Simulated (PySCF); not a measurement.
Molecule: 3-Chlorothiophene (SMILES Clc1ccsc1).

Atom-mapped SMILES (the numbers label the heavy atoms): `[Cl:1][c:2]1[cH:3][cH:4][s:5][cH:6]1`; H(Xn) means a hydrogen on atom n.

Spin–spin couplings on one PBE0-D3(BJ)/def2-SVP geometry, PySCF 2.14, gas phase, non-relativistic, equivalent pairs averaged; isotopes 13C, 1H, 33S; basis pcJ-1.

Problem. How do the couplings (Hz) change with the functional? Times are CPU seconds on shared hosts with different chips, so compare them loosely.

Solution. 
| functional | functions | 1J(C6,H(C6)) | 1J(C4,H(C4)) | 1J(C3,H(C3)) | 1J(C2,C6) | 1J(C3,C4) | 1J(C2,C3) | 1J(S5,C6) | core-s |
| --- | --- | --- | --- | --- | --- | --- | --- | --- | --- |
| LDA | 200 | 160.9 | 159.4 | 144.3 | 64.6 | 54.8 | 53.6 | -22.9 | 15 |
| PBE | 200 | 187.7 | 185.4 | 169.6 | 76.3 | 66.4 | 64.9 | -21.5 | 29 |
| KT2 | 200 | 204.3 | 201.8 | 182.8 | 64.2 | 55.3 | 55.2 | -19.6 | 26 |
| B3LYP | 200 | 203.4 | 200.1 | 183.8 | 85.1 | 74.4 | 72.9 | -19.6 | 50 |
| PBE0 | 200 | 193.4 | 190.8 | 174.8 | 83.6 | 72.5 | 71.2 | -19.0 | 29 |
| B97-2 | 200 | 185.4 | 183.1 | 167.4 | 81.2 | 71.0 | 69.7 | -16.0 | 29 |
| BHandHLYP | 200 | 217.6 | 214.1 | 196.7 | 101.2 | 88.0 | 86.4 | -15.9 | 47 |
| CAM-B3LYP | 200 | 200.0 | 197.1 | 180.9 | 85.8 | 74.2 | 73.0 | -19.5 | 50 | Left out for a near triplet instability: HF/pcJ-1.

Hardware for the timed runs behind this: one thread of Arm Neoverse V1 or Intel Xeon Platinum 8375C (where recorded). Some machines were shared with other jobs.
